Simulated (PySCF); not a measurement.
Ground-state electric properties of a mixed set of molecules.

All values: B3LYP/def2-SVPD (PySCF) at PBE0-D3(BJ)/def2-SVP geometries, gas phase, one conformer each. Core orbitals are frozen in the response; Δα² is half the sum of the squared differences of the principal polarisabilities. Dipoles and anisotropies that the point group forbids are given as zero.

Task: Rank by dipole moment, lowest first.
A. `[CH2:1]=[CH:2][P:3]1[CH:4]=[CH:5]1` with C1–C2–P3–C4 -159°
B. `[NH2:1][SiH2:2][C:3]([NH2:4])=[O:5]` with H–N1–Si2–C3 137° and -87°, N1–Si2–C3–N4 -9°
C. `[cH:1]1[cH:2][cH:3][c:4](/[N:5]=[N:6]/[c:7]2[cH:8][cH:9][cH:10][cH:11][cH:12]2)[cH:13][cH:14]1` with C3–C4–N5–N6 180°, N5–N6–C7–C8 0° (azobenzene)

Result: C (0.00 D), A (1.38 D), B (4.70 D).

Task: Rank by HOMO–LUMO gap, highest first.
A. `O=C(N)[SiH2]N` (CH6N2OSi)
B. `C=CP1C=C1` (C4H5P)
C. `c1ccc(/N=N/c2ccccc2)cc1` (C12H10N2)
D. `P#P` (P2)

Result: A (6.05 eV), B (5.48 eV), D (5.14 eV), C (3.86 eV).

Task: Rank by polarisability anisotropy Δα, highest first.
A. `[cH:1]1[cH:2][cH:3][c:4](/[N:5]=[N:6]/[c:7]2[cH:8][cH:9][cH:10][cH:11][cH:12]2)[cH:13][cH:14]1` with C3–C4–N5–N6 180°, N5–N6–C7–C8 0° (azobenzene)
B. `[CH2:1]=[CH:2][P:3]1[CH:4]=[CH:5]1` with C1–C2–P3–C4 -159°
C. `P#P`
D. `[NH2:1][SiH2:2][C:3]([NH2:4])=[O:5]` with H–N1–Si2–C3 137° and -87°, N1–Si2–C3–N4 -9°

Result: A (30.14 Å³), B (6.33 Å³), C (4.48 Å³), D (2.89 Å³).

All values together:

```
                 SMILES   formula  μ (D)  HOMO (eV)  LUMO (eV)  α (Å³)  Δα (Å³)  electrons  α per electron (Å³)  ΔSCF removal energy (eV)
              C=CP1C=C1     C4H5P   1.38      -6.55      -1.07   10.81     6.33         44                0.246                      8.79
                    P#P        P2   0.00      -7.74      -2.60    6.79     4.48         30                0.226                     10.49
c1ccc(/N=N/c2ccccc2)cc1  C12H10N2   0.00      -6.43      -2.57   27.27    30.14         96                0.284                         –
          N[SiH2]C(N)=O  CH6N2OSi   4.70      -6.58      -0.53    9.11     2.89         48                0.190                      8.87
```

Conformers: `[CH2:1]=[CH:2][P:3]1[CH:4]=[CH:5]1` with C1–C2–P3–C4 -159°; `[cH:1]1[cH:2][cH:3][c:4](/[N:5]=[N:6]/[c:7]2[cH:8][cH:9][cH:10][cH:11][cH:12]2)[cH:13][cH:14]1` with C3–C4–N5–N6 180°, N5–N6–C7–C8 0°; `[NH2:1][SiH2:2][C:3]([NH2:4])=[O:5]` with H–N1–Si2–C3 137° and -87°, N1–Si2–C3–N4 -9°.

A dash marks a removal energy that wasn't run or isn't settled.

Time and hardware: 4 timed runs behind this (TDDFT B3LYP/def2-SVPD; inputs of 2 to 24 atoms) took 2.2 s to 2 min of wall time each, on 1 to 2 threads of various AMD EPYC, Arm Neoverse and Intel Xeon processors (where recorded). Some hosts were shared with other jobs, which can slow a run.
